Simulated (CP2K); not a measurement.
# PM3 run of Si2NH6 (SMILES N[SiH][SiH3])

Aim: the vertical electron affinity of Si2NH6 at PM3, from 2 runs. 

Program for the calculation: CP2K 2026.2.

2 further runs of the same task are left out: 1 that didn't finish, 1 set aside as unsound or not needed.

### 1 The structure to begin with

The species is Si2NH6 (9 atoms), meant as a doublet with charge 0. As SMILES, `N[SiH][SiH3]`. The shape is that of a PBE0-D4/def2-TZVP optimisation. This is one conformer, not always the lowest.

Bond lengths: N1–Si2 1.725 Å, Si2–Si3 2.338 Å, N1–H4 1.007 Å, N1–H5 1.007 Å, Si2–H6 1.494 Å, Si3–H7 1.491 Å, Si3–H8 1.490 Å, Si3–H9 1.488 Å. Some angles: N1–Si2–Si3 110.8°, N1–Si2–H6 105.7°, Si3–Si2–H6 112.7°, Si2–N1–H4 121.0°, Si2–N1–H5 120.5°, Si2–Si3–H7 114.8°, Si2–Si3–H8 108.4°, Si2–Si3–H9 108.6°, H4–N1–H5 111.4°, H7–Si3–H8 107.8°.

### 2 Energy and gradient at PM3

molecule.xyz reads:

```xyz
9

N     -0.800100     0.840300    -1.401300
Si    -0.412600     0.902100     0.278900
Si     0.627800    -1.077000     0.962500
H     -1.356700     0.089900    -1.777700
H     -0.920900     1.689300    -1.930000
H      0.461600     2.102100     0.448200
H      1.938500    -1.353900     0.307200
H     -0.282400    -2.217000     0.659800
H      0.833300    -1.021900     2.435300
```

qs.inp reads:

```
&FORCE_EVAL
 METHOD QUICKSTEP
 &DFT
  MULTIPLICITY 2
  LSD T
  &QS
   METHOD PM3
   EPS_DEFAULT 1.0E-10
   &SE
    &COULOMB
     CUTOFF [angstrom] 50
     RC_RANGE [angstrom] 0
    &END COULOMB
    &EXCHANGE
     CUTOFF [angstrom] 50
     RC_RANGE [angstrom] 0
    &END EXCHANGE
   &END SE
  &END QS
  &POISSON
   PERIODIC NONE
   POISSON_SOLVER ANALYTIC
  &END POISSON
  &SCF
   SCF_GUESS ATOMIC
   EPS_SCF 1.0E-06
   MAX_SCF 40
   &OT
    MINIMIZER DIIS
    PRECONDITIONER FULL_ALL
   &END OT
   &OUTER_SCF
    EPS_SCF 1.0E-06
    MAX_SCF 10
   &END OUTER_SCF
  &END SCF
  &PRINT
   &MOMENTS
    PERIODIC F
    REFERENCE COM
    MAX_MOMENT 1
   &END MOMENTS
   &MO_CUBES
    NLUMO 1
    NHOMO -1
    WRITE_CUBE F
   &END MO_CUBES
   &HIRSHFELD OFF
   &END HIRSHFELD
  &END PRINT
 &END DFT
 &SUBSYS
  &CELL
   ABC 13.3 14.3 14.4
   PERIODIC NONE
  &END CELL
  &TOPOLOGY
   COORD_FILE_NAME molecule.xyz
   COORD_FILE_FORMAT XYZ
   &CENTER_COORDINATES
   &END CENTER_COORDINATES
  &END TOPOLOGY
 &END SUBSYS
 &PRINT
  &FORCES ON
  &END FORCES
 &END PRINT
&END FORCE_EVAL
&GLOBAL
 PROJECT qs
 RUN_TYPE ENERGY_FORCE
 PRINT_LEVEL MEDIUM
&END GLOBAL
```

On the command line:

```
$ OMP_NUM_THREADS=1 cp2k.psmp -i qs.inp -o qs.out
```

Output:

```text
CP2K| version string:                                       CP2K version 2026.2
[...]
 GLOBAL| Method name                                                        CP2K
[...]
 GLOBAL| Run type                                                   ENERGY_FORCE
[...]
                             - Atoms:                                          9
[...]
                             - Spherical basis functions:                     18
[...]
 Number of electrons:                                                         10
[...]
     1 OT DIIS     0.15E+00    0.0     0.18764148       -11.8505322864 -1.19E+01
[...]
    22 OT DIIS     0.15E+00    0.0     0.00000087       -14.6532277390 -7.63E-11
  *** SCF run converged in    22 steps ***
  Core-core repulsion energy [eV]:                            722.98222051035964
  Core Hamiltonian energy [eV]:                              -576.76828074064872
  Two-electron integral energy [eV]:                        -1089.89708902810753
  Electronic energy [eV]:                                   -1121.71682525470260
  Total energy [eV]:                                         -398.73460474434285
  Atomic reference energy [eV]:                               399.48688094346738
  Heat of formation [kcal/mol]:                                17.34790264718197
[...]
 SE_DIPOLE| Moment [Debye]          0.68589797      -0.54639805       1.87478925
 SE_DIPOLE| Derivative [a.u.]       0.00000000       0.00000000       0.00000000
 *** WARNING in qs_scf_post_se.F:140 :: Printing of MO cube files not ***
 *** implemented for Semi-Empirical method.                           ***
 ENERGY| Total FORCE_EVAL ( QS ) energy [hartree]            -14.653227739199426
 FORCES| Atomic forces [hartree/bohr]
 FORCES|   Atom     x               y               z               |f|
 FORCES|      1 -9.75068180E-03  7.32956033E-04 -1.45070480E-02   1.74947838E-02
 FORCES|      2  3.99880302E-03  6.91407085E-03 -4.88428901E-04   8.00208499E-03
 FORCES|      3  1.85770002E-03 -8.94142796E-03  4.86834651E-03   1.03489604E-02
 FORCES|      4  4.82732477E-03  8.74761285E-03  2.40781814E-03   1.02772264E-02
 FORCES|      5 -7.07935807E-04 -9.69350772E-03  3.46915195E-03   1.03198973E-02
 FORCES|      6 -4.46393926E-04  1.33459288E-03  3.91768509E-03   4.16277097E-03
 FORCES|      7 -3.93531393E-04  1.42249005E-03 -1.01268177E-04   1.47939181E-03
 FORCES|      8  1.33434291E-04 -4.56297712E-04  7.71630286E-05   4.81628950E-04
 FORCES|      9  4.81280821E-04 -6.04892686E-05  3.56580322E-04   6.02029656E-04
 FORCES| Sum    -6.93889390E-17  5.55111512E-17 -9.71445147E-17
 FORCES| Total atomic force                                       1.31656255E-16
[...]
```

It took 1.8 s on 1 thread of Intel Xeon 6975P-C (Granite Rapids), shared host; peak memory 0.19 GiB.

### 3 The singlet anion

molecule.xyz is that of step 2.

gas.inp reads:

```
&GLOBAL
 PROJECT gas
 RUN_TYPE ENERGY_FORCE
 PRINT_LEVEL MEDIUM
&END

&FORCE_EVAL
 METHOD Quickstep
 &DFT
  CHARGE -1
  &QS
   METHOD PM3
   EPS_DEFAULT 1.0E-10
   &SE
    &COULOMB
     CUTOFF [angstrom] 50
     RC_RANGE [angstrom] 0
    &END
    &EXCHANGE
     CUTOFF [angstrom] 50
     RC_RANGE [angstrom] 0
    &END
   &END
  &END
  &POISSON
   PERIODIC NONE
   POISSON_SOLVER ANALYTIC
  &END
  &SCF
   SCF_GUESS ATOMIC
   EPS_SCF 1.0E-06
   MAX_SCF 50
   &OT
    MINIMIZER DIIS
    PRECONDITIONER FULL_SINGLE_INVERSE
   &END
   &OUTER_SCF
    EPS_SCF 1.0E-06
    MAX_SCF 8
   &END
  &END
  &PRINT
   &MOMENTS
    PERIODIC F
    REFERENCE COM
    MAX_MOMENT 1
   &END
   &MO_CUBES
    NLUMO 3
    NHOMO -1
    WRITE_CUBE F
   &END
   &HIRSHFELD OFF
   &END
  &END
 &END
 &SUBSYS
  &CELL
   ABC 13.3 14.3 14.4
   PERIODIC NONE
  &END
  &TOPOLOGY
   COORD_FILE_NAME molecule.xyz
   COORD_FILE_FORMAT XYZ
   &CENTER_COORDINATES
   &END
  &END
 &END
 &PRINT
  &FORCES ON
  &END
 &END
&END
```

On the command line:

```
$ OMP_NUM_THREADS=1 cp2k.psmp -i gas.inp > gas.out 2>&1
```

Output:

```text
CP2K| version string:                                       CP2K version 2026.2
[...]
 GLOBAL| Method name                                                        CP2K
[...]
 GLOBAL| Run type                                                   ENERGY_FORCE
[...]
                             - Atoms:                                          9
[...]
                             - Spherical basis functions:                     18
[...]
 Number of electrons:                                                         20
[...]
     1 OT DIIS     0.80E-01    0.0     0.30856432       -12.0209885600 -1.20E+01
[...]
    15 OT DIIS     0.80E-01    0.0     0.00000077       -14.7148355455 -5.31E-11
  *** SCF run converged in    15 steps ***
  Core-core repulsion energy [eV]:                            722.98222051035964
  Core Hamiltonian energy [eV]:                              -600.27535040825887
  Two-electron integral energy [eV]:                        -1046.23581703173068
  Electronic energy [eV]:                                   -1123.39325892412421
  Total energy [eV]:                                         -400.41103841376446
  Atomic reference energy [eV]:                               399.48688094346738
  Heat of formation [kcal/mol]:                               -21.31157923650462
[...]
 SE_DIPOLE| Moment [Debye]         -1.05497794       1.11622201       3.03040125
 SE_DIPOLE| Derivative [a.u.]       0.00000000       0.00000000       0.00000000
 *** WARNING in qs_scf_post_se.F:140 :: Printing of MO cube files not ***
 *** implemented for Semi-Empirical method.                           ***
 ENERGY| Total FORCE_EVAL ( QS ) energy [hartree]            -14.714835545492630
 FORCES| Atomic forces [hartree/bohr]
 FORCES|   Atom     x               y               z               |f|
 FORCES|      1  5.39008206E-04  4.47836592E-05 -3.69811622E-02   3.69851172E-02
 FORCES|      2 -2.50885165E-02  4.37010266E-03  3.63208526E-02   4.43591680E-02
 FORCES|      3  8.92798518E-03  1.57569431E-03 -7.66637448E-03   1.18728695E-02
 FORCES|      4  1.68706134E-03  9.91328855E-03  4.97488110E-03   1.12191313E-02
 FORCES|      5 -2.77199356E-04 -9.68517281E-03  2.40351443E-03   9.98279989E-03
 FORCES|      6  9.86676922E-03  3.45658978E-03 -3.79926300E-03   1.11236481E-02
 FORCES|      7  3.77799057E-03 -6.83538131E-03  2.70330180E-03   8.26459261E-03
 FORCES|      8 -3.25743888E-04 -2.44328355E-03  8.79039878E-05   2.46646927E-03
 FORCES|      9  8.92645247E-04 -3.96621292E-04  1.95634582E-03   2.18664422E-03
 FORCES| Sum    -8.32667268E-17 -5.55111512E-17 -2.98372438E-16
 FORCES| Total atomic force                                       3.14707717E-16
[...]
```

Run time: 1.3 s. Hardware: 1 thread of Intel Xeon 6975P-C (Granite Rapids), shared host; peak memory 0.18 GiB.

### 4 Outcome

Level: PM3.

| quantity | value |
| --- | --- |
| doublet Si2NH6: total energy | -14.65323 Eh |
| doublet Si2NH6: dipole moment | 2.07 D |
| doublet Si2NH6: heat of formation at this unrelaxed shape | 17.3 kcal/mol |
| doublet Si2NH6: largest force on an atom | 0.900 eV/Å |
| singlet anion: total energy | -14.71484 Eh |
| singlet anion: heat of formation at this unrelaxed shape | -21.3 kcal/mol |
| singlet anion: largest force on an atom | 2.281 eV/Å |
| vertical electron affinity (to the singlet anion) | 1.676 eV |

In words: At fixed nuclei the extra electron is bound by 1.68 eV (39 kcal/mol). The largest force (doublet Si2NH6) is 0.90 eV/Å: the shape isn't a stationary point for this species at this level. A minimal valence basis can't be trusted even for the sign of an electron affinity.
